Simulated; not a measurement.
## Nudged elastic band run: BClFH₃

input.yaml

```yaml
crystal:
  periodic: [false, false, false]
  atoms:
    - { symbol: B, position_ang: [0.001644, 0.119809, 0.12984] }
    - { symbol: Cl, position_ang: [-0.012371, 0.639743, 1.856781] }
    - { symbol: H, position_ang: [1.047469, 0.172242, -0.428398] }
    - { symbol: H, position_ang: [-1.048555, 0.098975, -0.422251] }
    - { symbol: F, position_ang: [0.070603, -1.902166, 0.500504] }
    - { symbol: H, position_ang: [0.061512, -1.857803, 1.444224] }
basis:
  gaussian: { orbitals: "6-31G*" }
hamiltonian:
  xc: b3lyp
neb:
  order_check: false
  images: 5
  f_tol: 0.05
  max_iterations: 60
  final_atoms:
    - { symbol: B, position_ang: [0.17450704, -0.23196066, -0.75507881] }
    - { symbol: Cl, position_ang: [-0.53532118, -0.82834728, 3.56197887] }
    - { symbol: H, position_ang: [0.85689458, -0.43192409, -1.71333399] }
    - { symbol: H, position_ang: [-0.79055155, 0.46822614, -0.73272473] }
    - { symbol: F, position_ang: [0.52489851, -0.84184009, 0.37793846] }
    - { symbol: H, position_ang: [-0.11012539, -0.86335402, 2.34192019] }
  initial_path:
    images:
      - { positions_ang: [[0.001644, 0.119809, 0.12984], [-0.012371, 0.639743, 1.856781], [1.047469, 0.172242, -0.428398], [-1.048555, 0.098975, -0.422251], [0.070603, -1.902166, 0.500504], [0.061512, -1.857803, 1.444224]] }
      - { positions_ang: [[0.0004212, 0.08176569, 0.08828387], [-0.00949009, 0.42003638, 1.97619697], [1.04128582, 0.12079468, -0.48190978], [-1.04305358, 0.06829993, -0.47838286], [0.07155371, -1.77995468, 0.49986538], [0.05958495, -1.64014199, 1.47664642]] }
      - { positions_ang: [[-0.00080159, 0.04372238, 0.04672774], [-0.00660918, 0.20032975, 2.09561294], [1.03510263, 0.06934735, -0.53542157], [-1.03755217, 0.03762485, -0.53451472], [0.07250441, -1.65774337, 0.49922676], [0.05765789, -1.42248097, 1.50906885]] }
      - { positions_ang: [[-0.00202439, 0.00567907, 0.00517161], [-0.00372826, -0.01937687, 2.21502892], [1.02891945, 0.01790003, -0.58893335], [-1.03205075, 0.00694978, -0.59064658], [0.07345512, -1.53553205, 0.49858814], [0.05573084, -1.20481996, 1.54149127]] }
      - { positions_ang: [[0.05681942, -0.07353417, -0.24824519], [-0.1809259, -0.28903368, 2.66401224], [0.97157782, -0.13204134, -0.96373356], [-0.95155102, 0.16070856, -0.63800597], [0.22393625, -1.3043014, 0.45837158], [0.00044543, -1.09099798, 1.80830091]] }
      - { positions_ang: [[0.11566323, -0.15274741, -0.501662], [-0.35812354, -0.55869048, 3.11299556], [0.9142362, -0.28198272, -1.33853378], [-0.87105129, 0.31446735, -0.68536535], [0.37441738, -1.07307074, 0.41815502], [-0.05483998, -0.977176, 2.07511055]] }
      - { positions_ang: [[0.17450704, -0.23196066, -0.75507881], [-0.53532118, -0.82834728, 3.56197887], [0.85689458, -0.43192409, -1.71333399], [-0.79055155, 0.46822614, -0.73272473], [0.52489851, -0.84184009, 0.37793846], [-0.11012539, -0.86335402, 2.34192019]] }
```

Run as:

```bash
$ dft run input.yaml --threads 1 --pin off --max-ram 2048MiB --backend cpu --events-out ev --progress --plain --runs-dir out
```

Output, in part (warnings, iteration lines, the closing report on the highest movable image, with atoms numbered from 0):

```
NEB end point (image 0): max|allowed force component| = 1.700e-2 eV/Å (the criterion of neb.relax_end_points is 1.000e-2)
NEB end point (image 6): max|allowed force component| = 1.884e-2 eV/Å (the criterion of neb.relax_end_points is 1.000e-2)
NEB iter   1: max|band force component| = 5.524e0 eV/Å  barrier→ = 1.7079 eV  barrier← = 2.4101 eV  Δτ_max = 0.1996 Å  (160 SCF iters)
NEB iter   2: max|band force component| = 2.944e0 eV/Å  barrier→ = 0.9884 eV  barrier← = 1.6907 eV  Δτ_max = 0.1955 Å  (139 SCF iters)
NEB iter   3: max|band force component| = 2.200e0 eV/Å  barrier→ = 0.8129 eV  barrier← = 1.5151 eV  Δτ_max = 0.1937 Å  (137 SCF iters)
NEB iter   4: max|band force component| = 3.644e0 eV/Å  barrier→ = 0.9143 eV  barrier← = 1.6165 eV  Δτ_max = 0.0639 Å  (139 SCF iters)
NEB iter   5: max|band force component| = 2.471e0 eV/Å  barrier→ = 0.6569 eV  barrier← = 1.3591 eV  Δτ_max = 0.0997 Å  (131 SCF iters)
NEB iter   6: max|band force component| = 1.873e0 eV/Å  barrier→ = 0.2832 eV  barrier← = 0.9855 eV  Δτ_max = 0.1007 Å  (136 SCF iters)
NEB iter   7: max|band force component| = 1.335e0 eV/Å  barrier→ = 0.2746 eV  barrier← = 0.9768 eV  Δτ_max = 0.0997 Å  (132 SCF iters)
NEB iter   8: max|band force component| = 8.437e-1 eV/Å  barrier→ = 0.2774 eV  barrier← = 0.9796 eV  Δτ_max = 0.0990 Å  (129 SCF iters)
NEB iter   9: max|band force component| = 6.081e-1 eV/Å  barrier→ = 0.2893 eV  barrier← = 0.9916 eV  CI = image 1  Δτ_max = 0.0995 Å  (128 SCF iters)
NEB iter  10: max|band force component| = 9.274e-1 eV/Å  barrier→ = 0.3489 eV  barrier← = 1.0511 eV  CI = image 1  Δτ_max = 0.0500 Å  (134 SCF iters)
NEB iter  11: max|band force component| = 5.051e-1 eV/Å  barrier→ = 0.3728 eV  barrier← = 1.0750 eV  CI = image 1  Δτ_max = 0.0499 Å  (127 SCF iters)
NEB iter  12: max|band force component| = 3.444e-1 eV/Å  barrier→ = 0.3841 eV  barrier← = 1.0863 eV  CI = image 1  Δτ_max = 0.0994 Å  (133 SCF iters)
NEB iter  13: max|band force component| = 3.020e-1 eV/Å  barrier→ = 0.3876 eV  barrier← = 1.0898 eV  CI = image 1  Δτ_max = 0.0993 Å  (123 SCF iters)
NEB iter  14: max|band force component| = 1.880e-1 eV/Å  barrier→ = 0.3890 eV  barrier← = 1.0912 eV  CI = image 1  Δτ_max = 0.0683 Å  (125 SCF iters)
NEB iter  15: max|band force component| = 1.193e-1 eV/Å  barrier→ = 0.3895 eV  barrier← = 1.0917 eV  CI = image 1  Δτ_max = 0.0593 Å  (119 SCF iters)
NEB iter  16: max|band force component| = 9.123e-2 eV/Å  barrier→ = 0.3898 eV  barrier← = 1.0921 eV  CI = image 1  Δτ_max = 0.0973 Å  (124 SCF iters)
NEB iter  17: max|band force component| = 1.611e-1 eV/Å  barrier→ = 0.3900 eV  barrier← = 1.0922 eV  CI = image 1  Δτ_max = 0.0485 Å  (121 SCF iters)
NEB iter  18: max|band force component| = 8.868e-1 eV/Å  barrier→ = 0.3902 eV  barrier← = 1.0924 eV  CI = image 1  Δτ_max = 0.0246 Å  (127 SCF iters)
NEB iter  19: max|band force component| = 3.571e-1 eV/Å  barrier→ = 0.3902 eV  barrier← = 1.0925 eV  CI = image 1  Δτ_max = 0.0489 Å  (127 SCF iters)
NEB iter  20: max|band force component| = 8.650e-2 eV/Å  barrier→ = 0.3903 eV  barrier← = 1.0925 eV  CI = image 1  Δτ_max = 0.0776 Å  (120 SCF iters)
NEB iter  21: max|band force component| = 3.443e-1 eV/Å  barrier→ = 0.3903 eV  barrier← = 1.0925 eV  CI = image 1  Δτ_max = 0.0383 Å  (110 SCF iters)
NEB iter  22: max|band force component| = 1.281e-1 eV/Å  barrier→ = 0.3903 eV  barrier← = 1.0925 eV  CI = image 1  Δτ_max = 0.0764 Å  (112 SCF iters)
NEB iter  23: max|band force component| = 2.199e-1 eV/Å  barrier→ = 0.3903 eV  barrier← = 1.0925 eV  CI = image 1  Δτ_max = 0.0381 Å  (108 SCF iters)
NEB iter  24: max|band force component| = 6.618e-2 eV/Å  barrier→ = 0.3903 eV  barrier← = 1.0925 eV  CI = image 1  Δτ_max = 0.0764 Å  (114 SCF iters)
NEB iter  25: max|band force component| = 7.055e-1 eV/Å  barrier→ = 0.3903 eV  barrier← = 1.0925 eV  CI = image 1  Δτ_max = 0.0384 Å  (125 SCF iters)
NEB iter  26: max|band force component| = 2.635e-1 eV/Å  barrier→ = 0.3903 eV  barrier← = 1.0925 eV  CI = image 1  Δτ_max = 0.0770 Å  (121 SCF iters)
NEB iter  27: max|band force component| = 1.665e-1 eV/Å  barrier→ = 0.3903 eV  barrier← = 1.0925 eV  CI = image 1  Δτ_max = 0.0757 Å  (120 SCF iters)
NEB iter  28: max|band force component| = 1.393e-1 eV/Å  barrier→ = 0.3903 eV  barrier← = 1.0925 eV  CI = image 1  Δτ_max = 0.0762 Å  (109 SCF iters)
NEB iter  29: max|band force component| = 2.218e-1 eV/Å  barrier→ = 0.3903 eV  barrier← = 1.0925 eV  CI = image 1  Δτ_max = 0.0382 Å  (116 SCF iters)
NEB iter  30: max|band force component| = 8.806e-2 eV/Å  barrier→ = 0.3903 eV  barrier← = 1.0925 eV  CI = image 1  Δτ_max = 0.0439 Å  (117 SCF iters)
NEB iter  31: max|band force component| = 2.057e-2 eV/Å  barrier→ = 0.3903 eV  barrier← = 1.0925 eV  CI = image 1  Δτ_max = 0.0000 Å  (231 SCF iters)
Total energy: -15964.57353978 eV, -586.6872564102 hartree
Atom 0 at     0.012077    -0.217240     0.005415 Å, force    -0.000022     0.000140    -0.000233 eV/Å
Atom 1 at    -0.000779     0.223477     2.022856 Å, force     0.000011     0.000072     0.000082 eV/Å
Atom 2 at     1.052694     0.142079    -0.433168 Å, force    -0.000036    -0.000103     0.000156 eV/Å
Atom 3 at    -1.050071     0.074419    -0.431758 Å, force     0.000010    -0.000058     0.000079 eV/Å
Atom 4 at     0.060155    -1.703374     0.409765 Å, force     0.000012    -0.000001     0.000138 eV/Å
Atom 5 at     0.046226    -1.248561     1.507590 Å, force     0.000025    -0.000050    -0.000222 eV/Å
Dipole moment:     0.005566    -0.172304     0.037632 e Å
```

It converged. A vibrational analysis at the climbing image gives one clearly imaginary mode, 945i cm⁻¹: a first-order saddle point. The orbitals stay closed-shell, which can raise the energy where a bond breaks towards radicals; this wasn't checked here.

Final band (atoms are numbered from 1 in the order of the input):

```csv
image,path coordinate (Å),energy (eV),B1–Cl2 (Å),F5–H6 (Å),B1–F5 (Å)
0,0.00,0.00,1.80,0.94,2.06
1,0.87,0.39,2.07,1.19,1.54
2,1.62,-0.49,2.71,1.94,1.35
3,2.36,-0.64,3.42,2.25,1.33
4,3.11,-0.67,4.00,2.10,1.33
5,3.86,-0.69,4.36,2.07,1.33
6,4.61,-0.70,4.42,2.06,1.33
```

Time of the run: 120 s on 1 thread of Intel(R) Xeon(R) 6975P-C (Granite Rapids) (shared host), peak memory 0.12 GiB.
